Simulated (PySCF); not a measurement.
# `[H]/P=C(/C)CC`, C4H9P

Geometry:
| atom | x (Å) | y (Å) | z (Å) |
| --- | --- | --- | --- |
| C1 | -1.649 | -0.684 | 0.439 |
| C2 | -0.867 | 0.042 | -0.655 |
| C3 | 0.440 | 0.611 | -0.178 |
| C4 | 1.511 | -0.388 | 0.148 |
| P5 | 0.783 | 2.248 | 0.031 |
| H6 | -2.581 | -1.107 | 0.035 |
| H7 | -1.912 | 0.009 | 1.253 |
| H8 | -1.073 | -1.514 | 0.877 |
| H9 | -0.662 | -0.664 | -1.481 |
| H10 | -1.491 | 0.847 | -1.074 |
| H11 | 1.739 | -1.008 | -0.737 |
| H12 | 2.441 | 0.091 | 0.485 |
| H13 | 1.179 | -1.082 | 0.939 |
| H14 | -0.490 | 2.758 | -0.398 |

Method used: GIAO LC-wPBE/def2-SVP magnetisability, rotational g tensor and spin-rotation constants, non-relativistic, gas phase in PySCF 2.14.0. Geometry: PBE0-D3(BJ)/def2-SVP.

(1) What are the magnetisability and the molar susceptibility?

(2) Split it along the inertial axes a, b, c into diamagnetic and paramagnetic parts about the centre of mass, with the quadrupole moment.

(3) And the rotational g tensor?

## Answers

(1) Isotropic -997 × 10⁻³⁰ J/T², or -60.0 × 10⁻⁶ cm³/mol; principal values -1137, -958, -896 × 10⁻³⁰ J/T², anisotropy 216 × 10⁻³⁰ J/T² (root of half the summed squared differences of the principal values). The susceptibility is in cgs units.

(2) 
```csv
axis,χ (10⁻⁶ cm³/mol),diamagnetic (10⁻⁶ cm³/mol),paramagnetic (10⁻⁶ cm³/mol),summed x² of all electrons (Å²),quadrupole Θ (D Å)
a,-58.3,-313.7,255.4,110.5,-3.05
b,-54.9,-552.2,497.3,54.2,+3.60
c,-66.9,-698.8,631.9,19.7,-0.55
```
Anisotropies 2χaa − χbb − χcc = +5.1 and 2χbb − χaa − χcc = +15.4 × 10⁻⁶ cm³/mol. Θ is traceless in Buckingham's convention.

(3) 
| axis | rotational constant (GHz) | g | nuclear part | electronic part |
| --- | --- | --- | --- | --- |
| a | 5.8258 | -0.0302 | 0.6687 | -0.6989 |
| b | 2.5889 | -0.0224 | 0.5824 | -0.6048 |
| c | 2.0106 | -0.0038 | 0.5931 | -0.5969 |

Asymmetric top; isotopes 12C, 1H, 31P; no vibrational averaging.

The PySCF run behind this (14 atoms in its input) took 29 s of wall time on one thread of Arm Neoverse N1, with a peak memory of 0.61 GiB. The host was shared, so the time is rough.
